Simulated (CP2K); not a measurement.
**Two attempts at C2H3F2S− (SMILES FC(F)C[S-])**

Wanted: energy and gradient of C2H3F2S−, GFN2-xTB.

Program for the calculation: CP2K 2026.2.

2 further runs of the same task are left out: 2 set aside as unsound or not needed.

**1. The system as given**

C2H3F2S−: 8 atoms, total charge -1, spin state singlet. As SMILES, `FC(F)C[S-]`. The coordinates come from a GFN2-xTB relaxation. This is one conformer, not always the lowest.

Bond lengths: F1–C2 1.361 Å, C2–F3 1.386 Å, C2–C4 1.510 Å, C4–S5 1.804 Å, C2–H6 1.098 Å, C4–H7 1.097 Å, C4–H8 1.096 Å. Some angles: F1–C2–F3 103.5°, F1–C2–C4 113.2°, F3–C2–C4 112.5°, C2–C4–S5 109.5°, F1–C2–H6 107.9°, F3–C2–H6 107.0°, C4–C2–H6 112.1°, C2–C4–H7 107.8°, C2–C4–H8 109.6°, S5–C4–H7 109.7°.

**2. First attempt**

qs.inp reads:

```
&FORCE_EVAL
  METHOD Quickstep
  &DFT
    CHARGE -1
    &QS
      METHOD XTB
      EPS_DEFAULT 1.0E-10
      &XTB
        GFN_TYPE TBLITE
        &TBLITE
          METHOD GFN2
        &END TBLITE
        CHECK_ATOMIC_CHARGES F
      &END XTB
    &END QS
    &POISSON
      PERIODIC NONE
      POISSON_SOLVER ANALYTIC
    &END POISSON
    &SCF
      SCF_GUESS ATOMIC
      EPS_SCF 1.0E-07
      MAX_SCF 150
      ADDED_MOS 8
      &DIAGONALIZATION
        ALGORITHM STANDARD
      &END DIAGONALIZATION
      &MIXING
        METHOD DIRECT_P_MIXING
        ALPHA 0.4
      &END MIXING
      &SMEAR ON
        METHOD FERMI_DIRAC
        ELECTRONIC_TEMPERATURE [K] 300
      &END SMEAR
    &PRINT
      &MOMENTS
        PERIODIC F
        REFERENCE COM
        MAX_MOMENT 1
      &END MOMENTS
      &MO ON
        ENERGIES T
        OCCUPATION_NUMBERS T
        NDIGITS 6
        &EACH
          QS_SCF 0
        &END EACH
        ADD_LAST NUMERIC
      &END MO
      &HIRSHFELD OFF
      &END HIRSHFELD
    &END PRINT
  &END DFT
  &SUBSYS
    &CELL
      ABC 12.5 12.5 13.1
      PERIODIC NONE
    &END CELL
    &COORD
      SCALED T
      F    0.45967880   0.46417520   0.61982824
      C    0.52439080   0.47824000   0.53737557
      F    0.60146280   0.39941600   0.54901450
      C    0.46579320   0.46970800   0.43692519
      S    0.42051000   0.60058400   0.39809847
      H    0.56504360   0.55560080   0.54596794
      H    0.52198120   0.43796880   0.38017176
      H    0.39853720   0.41408320   0.44472137
    &END COORD
  &END SUBSYS
  &PRINT
    &FORCES ON
    &END FORCES
  &END PRINT
&END FORCE_EVAL

&GLOBAL
  PROJECT qs
  RUN_TYPE ENERGY_FORCE
  PRINT_LEVEL MEDIUM
&END GLOBAL
```

Started as:

```bash
$ OMP_NUM_THREADS=1 cp2k.psmp qs.inp > qs.out
```

Output:

```text
Possible matches for unknown subsection

 MOMENTS

   subsection MOMENTS in section %__ROOT__%FORCE_EVAL%DFT%ENERGY_CORRECTION%PRINT score:  110
   subsection MOMENTS in section %__ROOT__%FORCE_EVAL%DFT%REAL_TIME_PROPAGATION%PRINT score:  110
   subsection MOMENTS in section %__ROOT__%FORCE_EVAL%DFT%PRINT score:  110
   subsection MOMENTS_FT in section %__ROOT__%FORCE_EVAL%DFT%REAL_TIME_PROPAGATION%PRINT score:  107
   enum SILENT in section %__ROOT__%GLOBAL%PRINT for keyword _SECTION_PARAMETERS_ score:  106

 *******************************************************************************
 *   ___                                                                       *
 *  /   \                                                                      *
 * [ABORT]                                                                     *
 *  \___/               unknown subsection MOMENTS of section PRINT            *
 *    |                                                                        *
 *  O/|                                                                        *
 * /| |                                                                        *
 * / \                                               input/input_parsing.F:192 *
 *******************************************************************************

 ===== Routine Calling Stack =====

            6 section_vals_parse
            5 section_vals_parse
            4 section_vals_parse
            3 section_vals_parse
            2 section_vals_parse
            1 read_input
```

It took 1 s on 1 thread of Intel Xeon 6975P-C (Granite Rapids), shared host; peak memory 0.16 GiB.

**3. What went wrong**

The input was rejected.

The telling line is `\___/               unknown subsection MOMENTS of section PRINT`. Cause: a section of the input isn't closed. Among its listed settings the sound run differs in this, and the input shows the rest: SCF convergence threshold 1e-09 in place of 1e-07; starting guess random in place of atomic.

**4. The mended input**

job.inp reads:

```
&FORCE_EVAL
  METHOD QS
  &DFT
    CHARGE -1
    MULTIPLICITY 1
    # Quickstep
    &QS
      METHOD XTB
      EPS_DEFAULT 1.0E-10
      &XTB
        GFN_TYPE TBLITE
        &TBLITE
          METHOD GFN2
        &END TBLITE
        CHECK_ATOMIC_CHARGES F
      &END XTB
    &END QS
    # no periodic images
    &POISSON
      PERIODIC NONE
      POISSON_SOLVER ANALYTIC
    &END POISSON
    &SCF
      SCF_GUESS RANDOM
      EPS_SCF 1.0E-09
      MAX_SCF 95
      ADDED_MOS 8
      &DIAGONALIZATION
        ALGORITHM STANDARD
      &END DIAGONALIZATION
      &MIXING
        METHOD DIRECT_P_MIXING
        ALPHA 0.4
      &END MIXING
      &SMEAR ON
        METHOD FERMI_DIRAC
        ELECTRONIC_TEMPERATURE [K] 300
      &END SMEAR
    &END SCF
    # extra output
    &PRINT
      &MOMENTS
        PERIODIC F
        REFERENCE COM
        MAX_MOMENT 1
      &END MOMENTS
      &MO ON
        ENERGIES T
        OCCUPATION_NUMBERS T
        NDIGITS 6
        &EACH
          QS_SCF 0
        &END EACH
        ADD_LAST NUMERIC
      &END MO
      &HIRSHFELD OFF
      &END HIRSHFELD
    &END PRINT
  &END DFT
  # structure
  &SUBSYS
    &CELL
      ABC [angstrom] 12.5 12.5 13.1
      PERIODIC NONE
    &END CELL
    &COORD
      SCALED T
      F    0.45967880   0.46417520   0.61982824
      C    0.52439080   0.47824000   0.53737557
      F    0.60146280   0.39941600   0.54901450
      C    0.46579320   0.46970800   0.43692519
      S    0.42051000   0.60058400   0.39809847
      H    0.56504360   0.55560080   0.54596794
      H    0.52198120   0.43796880   0.38017176
      H    0.39853720   0.41408320   0.44472137
    &END COORD
  &END SUBSYS
  &PRINT
    &FORCES ON
    &END FORCES
  &END PRINT
&END FORCE_EVAL

&GLOBAL
  PROJECT_NAME job
  RUN_TYPE ENERGY_FORCE
  PRINT_LEVEL MEDIUM
&END GLOBAL
```

Started as:

```bash
$ OMP_NUM_THREADS=1 cp2k.psmp job.inp > job.out
```

Output:

```text
CP2K| version string:                                       CP2K version 2026.2
[...]
 GLOBAL| Method name                                                        CP2K
[...]
 GLOBAL| Run type                                                   ENERGY_FORCE
[...]
                             - Atoms:                                          8
[...]
                             - Spherical basis functions:                     28
[...]
 Number of electrons:                                                         32
[...]
  *** SCF run converged in    22 steps ***
[...]
  Fermi energy:                                                -0.00191170953121
[...]
 TB_DIPOLE| Moment [Debye]          2.60550091      -3.32237870       3.18611320
 TB_DIPOLE| Derivative [a.u.]       0.00000000       0.00000000       0.00000000
[...]
 ENERGY| Total FORCE_EVAL ( QS ) energy [hartree]            -18.744562604240915
 FORCES| Atomic forces [hartree/bohr]
 FORCES|   Atom     x               y               z               |f|
 FORCES|      1 -6.49292350E-05  4.94746147E-05 -1.58549327E-06   8.16459237E-05
 FORCES|      2  3.27142493E-05 -1.51427194E-04 -1.69197392E-04   2.29408314E-04
 FORCES|      3 -6.75270339E-05  1.54889723E-04 -3.18712078E-05   1.71949122E-04
 FORCES|      4  1.50247744E-04 -2.50301683E-04  2.99493891E-04   4.18236665E-04
 FORCES|      5 -9.44818020E-05  1.46912271E-04 -4.70192565E-05   1.80889018E-04
 FORCES|      6  8.81796676E-06 -5.83618657E-05  3.00461958E-05   6.62316977E-05
 FORCES|      7  1.50324831E-05  8.57190811E-07 -7.34399170E-05   7.49675379E-05
 FORCES|      8  2.01256281E-05  1.07956944E-04 -6.42682116E-06   1.10004757E-04
 FORCES| Sum     9.53420285E-18 -8.61940727E-18 -1.73692576E-16
 FORCES| Total atomic force                                       1.74167466E-16
[...]
```

Run time: 1 s. Hardware: 1 thread of Intel Xeon 6975P-C (Granite Rapids), shared host; peak memory 0.18 GiB.

**5. Results**

At GFN2-xTB:

```
                quantity         value
            total energy  -18.74456 Eh
             HOMO energy      -3.30 eV
             LUMO energy       0.83 eV
           HOMO–LUMO gap       4.12 eV
largest force on an atom    0.022 eV/Å
```
